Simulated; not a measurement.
A rate constant, worked out

An elementary step of C₂H₅F, singlet (C₂H₅F (CCF) → C₂H₄ (C=C) + HF; F–C, C–H broken or loosened, F–H formed or tightened). The start structure is the reactant molecule, and the electronic barrier above it is 2.733 eV by CCSD(T) at an estimated basis limit (MP2 extrapolated from triple and quadruple zeta, plus CCSD(T) − MP2 in triple zeta). Basis: def2-TZVPP and def2-QZVPP; cores frozen in the correlated methods. Extrapolation: Hartree–Fock as exp(−7.88 √X), correlation as X^−2.97. Harmonic wavenumbers at PBE0-D4/def2-TZVP, in cm⁻¹:

Start: 256, 415, 810, 900, 1092, 1134, 1187, 1302, 1392, 1423, 1473, 1491, 1515, 3050, 3056, 3092, 3134, 3144.

Saddle: 1749i, 471, 489, 578, 811, 899, 922, 1125, 1232, 1260, 1299, 1459, 1542, 1643, 3159, 3180, 3249, 3281.

Q: Work out the transition-state-theory rate constant at 500 K from these numbers alone (harmonic vibrations; rotation, path degeneracy and anharmonicity left out), and the Wigner tunnelling factor. Use 1 cm⁻¹ = 1.2398 × 10⁻⁴ eV and k_B = 8.617 × 10⁻⁵ eV/K.

A: Zero-point energies, half the sums: start 29866/2 cm⁻¹ = 1.8515 eV; saddle, real modes only, 26599/2 cm⁻¹ = 1.6489 eV.
Barrier with zero-point energy: 2.733 + 1.6489 − 1.8515 = 2.5304 eV.
k_BT = 0.04309 eV, so the barrier is 58.73 k_BT.
Vibrational partition functions from the zero-point level, ln q = −Σ ln(1 − exp(−hν/k_BT)): start 1.410, saddle 1.199.
k = (k_BT/h) exp(ln q‡ − ln q) exp(−E0/k_BT), with log₁₀(k_BT/h in s⁻¹) = 13.02: log₁₀ k = 13.02 + (-0.211 − 58.73)/2.3026 = -12.58, so k ≈ 3 × 10^(-13) s⁻¹.
Wigner factor: 1 + (hν‡/k_BT)²/24 = 1 + (5.03)²/24 = 2.06, too large for this simple formula to be trusted. A change of 1 kcal/mol (0.043 eV) in the barrier would change k by a factor of 2.7 at this temperature.

No T1 diagnostic of these runs exceeds 0.021.

For scale, one of the runs: CCSD(T)/def2-TZVPP, 163 basis functions, launched by `dft run in.yaml --threads 2 --pin off --events-out ev --progress --plain --max-ram 4352MiB`. Hardware: 2 CPU threads of an Intel Xeon 6975P-C, shared host. Wall time 9.5 s; peak host memory 1.4 GiB.
